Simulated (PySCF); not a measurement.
# MgNH2Cl (SMILES [NH2][Mg][Cl]): CCSD(T)/def2-SVPD

What is the vertical ionisation energy of MgNH2Cl at CCSD(T)/def2-SVPD? Input form: a Python script.

Program for the calculation: PySCF 2.14.0.

1 further run of the same task is left out (set aside as unsound or not needed).

## Step 1: The structure to begin with

MgNH2Cl: 5 atoms, total charge 0, spin state singlet. SMILES: `[NH2][Mg][Cl]`. The shape is that of a PBE0-D4/def2-TZVP optimisation.

Bond lengths: N1–Mg2 1.874 Å, Mg2–Cl3 2.184 Å, N1–H4 1.009 Å, N1–H5 1.009 Å. Angles: N1–Mg2–Cl3 180.0°, Mg2–N1–H4 126.3°, Mg2–N1–H5 126.3°, H4–N1–H5 107.3°.

## Step 2: The energy at CCSD(T)/def2-SVPD

File input.py:

```python
from pyscf import gto, cc

mol = gto.Mole()
mol.atom = '''
N       -0.617700       0.544600      -0.444600
Mg       0.624500      -0.561800       0.418000
Cl       2.072300      -1.850800       1.423300
H       -0.787700       1.519100      -0.248100
H       -1.241500       0.275300      -1.190000
'''
mol.max_memory = 1860
mol.verbose = 3
mol.basis = 'def2-svpd'
mol.build()

mf = mol.RHF()
mf.conv_tol = 1e-10
mf.kernel()
if not mf.converged:
    mf = mf.newton().run(mf.mo_coeff, mf.mo_occ)

mycc = cc.CCSD(mf, frozen=7)
mycc.kernel()
e_t = mycc.ccsd_t()
e_final = mycc.e_tot + e_t
print('Final energy', e_final)
```

The run is started by

```sh
$ OMP_NUM_THREADS=1 python input.py
```

The program printed:

```text
converged SCF energy = -714.579458035467
E(CCSD) = -714.974601807632  E_corr = -0.3951437721654212
CCSD(T) correction = -0.0109729803531299
Final energy -714.9855747879851
```

Wall time 24 s (1 thread of Arm Neoverse V2, shared host); peak memory 0.4 GiB.

## Step 3: The doublet cation

File geometry.xyz:

```xyz
5
ClH2MgN
N     -0.617700     0.544600    -0.444600
Mg     0.624500    -0.561800     0.418000
Cl     2.072300    -1.850800     1.423300
H     -0.787700     1.519100    -0.248100
H     -1.241500     0.275300    -1.190000
```

File input.py:

```python
from pyscf import gto, cc

mol = gto.M(
    atom='geometry.xyz',
    charge=1,
    verbose=3,
    max_memory=1860,
    spin=1,
    basis='def2-svpd',
)

mf = mol.UHF()
mf.conv_tol = 1e-10
mf.kernel()
if not mf.converged:
    mf = mf.newton().run(mf.mo_coeff, mf.mo_occ)

mycc = cc.CCSD(mf, frozen=7)
mycc.kernel()
e_t = mycc.ccsd_t()
e_tot = mycc.e_tot + e_t
print(f'total energy: {e_tot:.8f} hartree')
```

The run is started by

```sh
$ OMP_NUM_THREADS=1 python input.py
```

The program printed:

```text
converged SCF energy = -714.294611416691  <S^2> = 0.7582564  2S+1 = 2.0082394
E(UCCSD) = -714.6418154228689  E_corr = -0.3472040061775978
UCCSD(T) correction = -0.00804529947923751
total energy: -714.64986072 hartree
```

It took 2.4 min on 1 thread of Arm Neoverse V2, shared host; peak memory 1.6 GiB.

## Step 4: Results

At CCSD(T)/def2-SVPD, 7 core orbitals frozen:

```
                                                                  quantity          value
                                             singlet MgNH2Cl: total energy  -714.98557 Eh
                     singlet MgNH2Cl: dipole moment (Hartree–Fock density)         2.34 D
                      singlet MgNH2Cl: HOMO energy (Hartree–Fock orbitals)      -10.07 eV
                      singlet MgNH2Cl: LUMO energy (Hartree–Fock orbitals)        0.69 eV
                    singlet MgNH2Cl: HOMO–LUMO gap (Hartree–Fock orbitals)       10.76 eV
              singlet MgNH2Cl: correlation energy (7 core orbitals frozen)     -406.1 mEh
                                           singlet MgNH2Cl: (T) correction     -10.97 mEh
                                            singlet MgNH2Cl: T1 diagnostic          0.010
                                              doublet cation: total energy  -714.64986 Eh
doublet cation: HOMO energy (Hartree–Fock orbitals) (highest over α and β)      -15.76 eV
 doublet cation: LUMO energy (Hartree–Fock orbitals) (lowest over α and β)       -6.30 eV
               doublet cation: correlation energy (7 core orbitals frozen)     -355.2 mEh
                                            doublet cation: (T) correction      -8.05 mEh
                         doublet cation: ⟨S²⟩ of the reference determinant          0.758
                                             doublet cation: T1 diagnostic          0.009
                        vertical ionisation energy (to the doublet cation)       9.135 eV
```

What this shows: Removing an electron at fixed nuclei costs 9.14 eV (881 kJ/mol). Mulliken charges (singlet MgNH2Cl) of the mean-field density run from -0.73 on Cl3 to +1.58 on Mg2; in a basis this large or diffuse they mean little. The triples (singlet MgNH2Cl) make up 2.7 % of the correlation energy. The triples (doublet cation) make up 2.3 % of the correlation energy.
